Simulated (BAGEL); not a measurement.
# [AlSiNH7]− (SMILES [AlH3-][NH][SiH3]) at HF/STO-3G (density fitting with qzvpp-jkfit)

Aim: the vertical singlet–triplet gap of [AlSiNH7]− at HF/STO-3G (density fitting with qzvpp-jkfit), from 2 runs. 

Program for the calculation: BAGEL 1.2.2.

1 further run of the same task is left out (it didn't finish). Runs told in other sessions of the task aren't counted.

### Step 1. The structure to begin with

The species is [AlSiNH7]− (10 atoms), meant as a singlet with charge -1. SMILES: `[AlH3-][NH][SiH3]`. The shape comes from GFN2-xTB, which is rough for such elements, and wasn't checked as a minimum.

Bond lengths: Al1–N2 1.881 Å, N2–Si3 1.696 Å, Al1–H4 1.609 Å, Al1–H5 1.623 Å, Al1–H6 1.614 Å, N2–H7 1.014 Å, Si3–H8 1.471 Å, Si3–H9 1.486 Å, Si3–H10 1.487 Å. Some angles: Al1–N2–Si3 140.3°, Al1–N2–H7 106.8°, Si3–N2–H7 112.5°, N2–Al1–H4 109.9°, N2–Al1–H5 104.3°, N2–Al1–H6 109.3°, N2–Si3–H8 112.4°, N2–Si3–H9 115.8°, N2–Si3–H10 110.1°, H4–Al1–H5 111.6°.

### Step 2. The energy at HF/STO-3G (density fitting with qzvpp-jkfit)

Input file hf.json:

```json
{ "bagel" : [

{
  "title" : "molecule",
  "basis" : "sto-3g",
  "df_basis" : "qzvpp-jkfit",
  "angstrom" : true,
  "geometry" : [
    { "atom" : "Al", "xyz" : [      -1.290600,       0.633170,      -0.950950 ] },
    { "atom" : "N", "xyz" : [       0.384440,       0.156670,      -0.239740 ] },
    { "atom" : "Si", "xyz" : [       1.052220,      -0.725850,       1.045060 ] },
    { "atom" : "H", "xyz" : [      -2.270840,      -0.643230,      -0.948820 ] },
    { "atom" : "H", "xyz" : [      -0.959990,       1.129480,      -2.459960 ] },
    { "atom" : "H", "xyz" : [      -1.915640,       1.842370,      -0.082980 ] },
    { "atom" : "H", "xyz" : [       1.082020,       0.683210,      -0.753470 ] },
    { "atom" : "H", "xyz" : [       0.400700,      -2.032750,       1.225670 ] },
    { "atom" : "H", "xyz" : [       1.023410,      -0.057730,       2.372130 ] },
    { "atom" : "H", "xyz" : [       2.494280,      -0.985320,       0.793080 ] }
  ]
},

{
  "title" : "hf",
  "charge" : -1
},

{
  "title" : "print",
  "file" : "orbitals.molden",
  "orbitals" : true
}

]}
```

The run is started by

```console
$ BAGEL_NUM_THREADS=1 BAGEL hf.json > hf.out
```

Log:

```text
* using 1 threads per process

  ===============================================================
  ===============================================================

  *** Geometry ***

  { "atom" : "Al", "xyz" : [     -2.438881,      1.196518,     -1.797035 ] },
  { "atom" : "N", "xyz" : [      0.726486,      0.296063,     -0.453043 ] },
  { "atom" : "Si", "xyz" : [      1.988408,     -1.371658,      1.974877 ] },
  { "atom" : "H", "xyz" : [     -4.291266,     -1.215529,     -1.793010 ] },
  { "atom" : "H", "xyz" : [     -1.814118,      2.134408,     -4.648651 ] },
  { "atom" : "H", "xyz" : [     -3.620035,      3.481575,     -0.156809 ] },
  { "atom" : "H", "xyz" : [      2.044721,      1.291080,     -1.423852 ] },
  { "atom" : "H", "xyz" : [      0.757213,     -3.841341,      2.316181 ] },
  { "atom" : "H", "xyz" : [      1.933965,     -0.109094,      4.482676 ] },
  { "atom" : "H", "xyz" : [      4.713506,     -1.861985,      1.498704 ] },

  Number of auxiliary basis functions:      459

  Since a DF basis is specified, we compute 2- and 3-index integrals:
    o Being stored without compression. Storage requirement is 0.003 GB

  Number of basis functions:       30
  Number of electrons      :       41

    * METHOD: MOLECULE                             0.24

  *** RHF ***

  === Nuclear Repulsion ===
   144.1827692941

      * DIIS with orbital gradients will be used.

  === RHF iteration (sto-3g) ===
      0       -582.24701788          0.01432197           0.03
      1       -582.30863164          0.00457127           0.02
      2       -582.31550702          0.00093719           0.03
      3       -582.31592287          0.00009917           0.03
      4       -582.31592934          0.00002806           0.02
      5       -582.31592992          0.00000229           0.03
      6       -582.31592992          0.00000049           0.03
      7       -582.31592992          0.00000009           0.03
      8       -582.31592992          0.00000002           0.02
      9       -582.31592992          0.00000000           0.02
    * SCF iteration converged.

    * Permanent dipole moment:
           (   -1.785768,     0.775091,    -1.217894) a.u.

    * METHOD: HF                                   0.38

    * METHOD: PRINT                                0.00

  ===============================================================
```

It took 0.78 s on 1 thread of Arm Neoverse N1, shared host; peak memory 0.084 GiB.

### Step 3. The triplet at the same level

Input file input.json:

```json
{ "bagel": [

{
  "title": "molecule",
  "basis": "sto-3g",
  "df_basis": "qzvpp-jkfit",
  "angstrom": "true",
  "geometry": [
    { "atom": "Al", "xyz": [      -1.290600,       0.633170,      -0.950950 ] },
    { "atom": "N", "xyz": [       0.384440,       0.156670,      -0.239740 ] },
    { "atom": "Si", "xyz": [       1.052220,      -0.725850,       1.045060 ] },
    { "atom": "H", "xyz": [      -2.270840,      -0.643230,      -0.948820 ] },
    { "atom": "H", "xyz": [      -0.959990,       1.129480,      -2.459960 ] },
    { "atom": "H", "xyz": [      -1.915640,       1.842370,      -0.082980 ] },
    { "atom": "H", "xyz": [       1.082020,       0.683210,      -0.753470 ] },
    { "atom": "H", "xyz": [       0.400700,      -2.032750,       1.225670 ] },
    { "atom": "H", "xyz": [       1.023410,      -0.057730,       2.372130 ] },
    { "atom": "H", "xyz": [       2.494280,      -0.985320,       0.793080 ] }
  ]
},

{ "title": "uhf", "charge": -1, "nopen": 2 },

{ "title": "print", "file": "orbitals.molden", "orbitals": "true" }

]}
```

The run is started by

```console
$ BAGEL_NUM_THREADS=1 BAGEL input.json > input.out
```

Log:

```text
* using 1 threads per process

  ===============================================================
  ===============================================================

  *** Geometry ***

  { "atom" : "Al", "xyz" : [     -2.438881,      1.196518,     -1.797035 ] },
  { "atom" : "N", "xyz" : [      0.726486,      0.296063,     -0.453043 ] },
  { "atom" : "Si", "xyz" : [      1.988408,     -1.371658,      1.974877 ] },
  { "atom" : "H", "xyz" : [     -4.291266,     -1.215529,     -1.793010 ] },
  { "atom" : "H", "xyz" : [     -1.814118,      2.134408,     -4.648651 ] },
  { "atom" : "H", "xyz" : [     -3.620035,      3.481575,     -0.156809 ] },
  { "atom" : "H", "xyz" : [      2.044721,      1.291080,     -1.423852 ] },
  { "atom" : "H", "xyz" : [      0.757213,     -3.841341,      2.316181 ] },
  { "atom" : "H", "xyz" : [      1.933965,     -0.109094,      4.482676 ] },
  { "atom" : "H", "xyz" : [      4.713506,     -1.861985,      1.498704 ] },

  Number of auxiliary basis functions:      459

  Since a DF basis is specified, we compute 2- and 3-index integrals:
    o Being stored without compression. Storage requirement is 0.003 GB

  Number of basis functions:       30
  Number of electrons      :       41

    * METHOD: MOLECULE                             0.24

  *** Open-shell HF ***

  === Nuclear Repulsion ===
   144.1827692941

      * DIIS with orbital gradients will be used.

  === UHF iteration (sto-3g) ===
      0       -581.88299198          0.01877930           0.05
      1       -581.98182286          0.00769797           0.05
      2       -582.01125981          0.00415350           0.05
      3       -582.02275755          0.00133893           0.05
      4       -582.02537068          0.00053249           0.05
      5       -582.02607037          0.00027764           0.05
      6       -582.02630694          0.00013853           0.05
      7       -582.02632456          0.00008991           0.05
      8       -582.02634542          0.00004256           0.05
      9       -582.02634847          0.00001264           0.05
     10       -582.02634879          0.00000630           0.05
     11       -582.02634894          0.00000291           0.05
     12       -582.02634898          0.00000101           0.05
     13       -582.02634899          0.00000049           0.05
     14       -582.02634899          0.00000023           0.05
     15       -582.02634899          0.00000015           0.05
     16       -582.02634899          0.00000007           0.05
     17       -582.02634899          0.00000002           0.05
     18       -582.02634899          0.00000001           0.05
     19       -582.02634899          0.00000001           0.05
    * SCF iteration converged.

    * S^2 (UHF) is 2.0065

    * Permanent dipole moment:
           (   -1.387926,     0.287134,    -0.298924) a.u.

    * METHOD: UHF                                  1.11

    * METHOD: PRINT                                0.00

  ===============================================================
```

It took 1.5 s on 1 thread of Arm Neoverse N1, shared host; peak memory 0.084 GiB.

### Step 4. What came out

At HF/STO-3G (density fitting with qzvpp-jkfit):

```
                                                      quantity          value
                                         singlet: total energy  -582.31593 Eh
                                          singlet: HOMO energy       -0.75 eV
                                          singlet: LUMO energy       18.79 eV
singlet: HOMO–LUMO gap (to an unbound level, set by the basis)       19.54 eV
                                         triplet: total energy  -582.02635 Eh
                                                 triplet: ⟨S²⟩          2.006
              vertical energy of the triplet above the singlet       7.880 eV
```

What this shows: At this shape the triplet lies 7.88 eV (760 kJ/mol) above the singlet. For an anion a state so high probably lies above electron detachment. In a minimal basis such a difference can be off by several eV, whatever the method.
